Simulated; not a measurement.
Relaxing HfS3

Level of theory: DFT r2SCAN, scalar-relativistic, plane waves, PAW. Cutoff 500 eV, Γ-centred k mesh, Gaussian smearing, no spin polarisation in the final step.

The start puts HfS3 on the TiAl3 (D0_22) structure type (I4/mmm, No. 139), with Hf in place of Ti, S in place of Al, at a guessed volume.

```
CELL_PARAMETERS angstrom
-2.11250 2.11250 4.71884
2.11250 -2.11250 4.71884
2.11250 2.11250 -4.71884
ATOMIC_POSITIONS crystal
Hf 0.00000 0.00000 0.00000
S 0.50000 0.50000 0.00000
S 0.25000 0.75000 0.50000
S 0.75000 0.25000 0.50000
```

Cell and atoms relax at zero pressure; the relaxation can't lower the symmetry of the start. After a coarse first stage the cell is made exact in the group found at 0.06 Å.

The zero of energy is the elements' standard structures at the same level; no fitted shifts are applied.

Problem. Which crystal results?

Solution. It keeps I4/mmm (No. 139). Conventional cell: a = 3.589 Å, c = 10.923 Å. Around Hf lie 4 S at 2.54 Å; S on Wyckoff site b (1 atom of the primitive cell) has 4 Hf at 2.54 Å; around S on Wyckoff site d (2 atoms of the primitive cell) lie 4 S at 2.54 Å.

Space group I4/mmm (No. 139). a = 3.589 Å, b = 3.589 Å, c = 10.923 Å, α = 90.00°, β = 90.00°, γ = 90.00°
```
atom site symmetry x y z
  Hf    2a     4/mmm  0.0000  0.0000  0.0000
   S    2b     4/mmm  0.5000  0.5000  0.0000
   S    4d      -4m2  0.5000  0.0000  0.2500
```

Problem. What are its volume, energy, density and gap?

Solution. The volume per atom is 17.59 Å³. The density is 6.48 g/cm³, the energy over the elements is -0.38 eV/atom and the gap on the 18×18×18 mesh is 0 eV (a metal).

The final run used a 18×18×18 mesh on its 4-atom cell and 0.10 eV smearing. For metals, differences of a few meV/atom aren't resolved. Spin–orbit coupling is left out. Symmetry constrained the relaxation, so the result can be a saddle point. The steps took about 19 core-minutes in all.